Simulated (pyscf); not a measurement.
Single points on ωB97X-D3(BJ)/def2-SVP structures (PySCF, gas phase).

For the elementary gas-phase step F–SiH₂–SiH₃ + :HC–F [singlet] -> disilane (H₃Si–SiH₃) + difluorocarbene (F–C:–F) [singlet] (singlet surface; F–Si, C–H broken, H–Si, C–F formed), what barrier and reaction energy does ωB97M-D3(BJ)/def2-TZVP give, measured from the separated reactants?

ΔE‡ = 40.3 kcal/mol, ΔE = +7.0 kcal/mol. Zero-point energy shifts the barrier by +1.3 kcal/mol. It is a concerted two-bond exchange, with an imaginary mode of 345i cm⁻¹. One saddle was located; it need not be the lowest between these sides. A restricted singlet here is unstable towards spin polarisation, as is usual where a triplet lies low; its energy is less safe.
